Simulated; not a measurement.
Molecule: C$_{2}$H$_{8}$BN$_{2}$ (charge 0, doublet). It need not be the lowest isomer of its formula. 
Structure (B3LYP-D3(BJ)/def2-TZVP minimum search):
SMILES: NB([CH]C)N
```xyz
13

C      2.1256    -0.0392     0.0759
C      0.7892    -0.6889     0.1691
B     -0.5827    -0.0072    -0.0171
N     -1.7653    -0.7912     0.1110
N     -0.6726     1.3826    -0.3121
H      2.7448    -0.4998    -0.7047
H      2.0680     1.0284    -0.1444
H      2.6938    -0.1489     1.0085
H      0.8211    -1.7539     0.3921
H     -1.7354    -1.7727     0.3190
H     -2.6979    -0.4320     0.0064
H      0.1348     1.9696    -0.4114
H     -1.5395     1.8736    -0.4426
```
Charge 0, spin multiplicity 2.


Wanted: enthalpy of formation at 298 K (from the atomisation energy, B3LYP-D3(BJ)/def2-TZVP harmonic zero-point and thermal terms from the program, and the atoms' enthalpies of formation in the G2/97 table, which holds older values for B and Si; no spin-orbit terms, and no core term in the frozen-core levels), in kJ/mol. Correlated levels leave the core frozen unless marked. Open shells are spin-unrestricted. Spin-orbit coupling is left out. No relativistic terms. The coupled-cluster limit lacks core correlation, which all-electron functionals hold. CBS(X,Y): correlation extrapolated as X^-3; Hartree-Fock from the larger set. The bracket is a focal-point correction in the basis named.

```csv
level,program,enthalpy of formation at 298 K (kJ/mol)
HF/STO-3G,unnamed code,580.8
HF/cc-pVDZ,unnamed code,1322.4
PBE-D3(BJ)/def2-TZVPD,unnamed code + dftd3,-235.2
revPBE/def2-TZVPD,unnamed code,-36.7
r2SCAN/def2-TZVPD,unnamed code,-116.8
r2SCAN-D4/def2-TZVPD,unnamed code + dftd4,-122.4
B3LYP-D3(BJ)/def2-TZVPD,unnamed code + dftd3,-147.8
PBE0/def2-SVP,unnamed code,-160.9
BHLYP/def2-TZVPD,unnamed code,21.0
wB97X-V/def2-TZVPD,unnamed code,-118.4
RPA@PBE/cc-pVQZ,unnamed code,150.6
MP2/STO-3G,unnamed code,116.0
RI-MP2/cc-pVQZ,unnamed code,-95.7
SCS-MP2/STO-3G,unnamed code,90.5
SCS-MP2/cc-pVQZ,unnamed code,-106.6
CCSD/cc-pVTZ,unnamed code,109.8
"CCSD/CBS(cc-pVTZ,cc-pVQZ)",unnamed code,-14.3
CCSD(T)/6-31G*,unnamed code,416.6
CCSD(T) with core electrons/cc-pwCVTZ,unnamed code,18.5
"RI-MP2/CBS(cc-pVTZ,cc-pVQZ)+[CCSD(T)-MP2]/cc-pVDZ",unnamed code,-92.5
"CCSD(T)/CBS(cc-pVTZ,cc-pVQZ)",unnamed code,-86.9
```
